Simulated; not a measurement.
`C=C(C)OC` + HCl → `C=C(Cl)OC` + CH₄  (substitution at a C–C bond)

Computed with an electronic-structure code on PBE0-D4/def2-TZVP structures; ΔE is electronic, products minus reactants. CCSD(T)/CBS adds triple-zeta CCSD(T) − MP2 to the extrapolated MP2 energy (def2 sets, frozen cores). This one scheme is used for every species. Functionals use def2-TZVPP. B3LYP here is the variant with VWN-RPA as its local correlation; programs differ in this. One conformer a species, not always the lowest.

```csv
level,ΔE (kJ/mol)
PBE0-D4,33.5
B3LYP-D4,29.9
PBE,25.8
B3LYP,29.4
HF/def2-TZVPP,42.0
CCSD/def2-TZVPP,41.9
CCSD(T)/def2-TZVPP,39.0
CCSD/CBS(def2),40.5
```

(1) What does CCSD(T)/CBS give? (Best estimate.)

Largest T1 diagnostic among the species: 0.012.

## Answers

(1) The calculation gave: +37.6 kJ/mol. The listed levels differ from it by -4.1, -7.7, -11.8, -8.2, 4.4, 4.3, 1.4, 2.9 kJ/mol.

In def2-TZVPP, CCSD(T) changes the Hartree–Fock value by −3.1 kJ/mol (the triples alone add −2.9 kJ/mol) and MP2 changes it by −5.2 kJ/mol. From PBE to PBE0 (25 % exact exchange), in def2-TZVPP and without D4, ΔE moves by +7.3 kJ/mol.

CCSD(T)/CBS has its own doubt, a few kJ/mol and more with outer-core shells, so smaller differences from it don't rank the levels.

Wall times of runs on species here (2 to 13 atoms): PBE0-D4/def2-TZVPP single point (4 runs), 0.2 to 2.6 s each; CCSD(T)/def2-TZVPP single point (4 runs), 0.25 s to 3.3 min each. They ran on 2 to 4 threads of Arm Neoverse V1 or Arm Neoverse V2 (where recorded). Some hosts were shared, so the times are rough. The program was a development build.
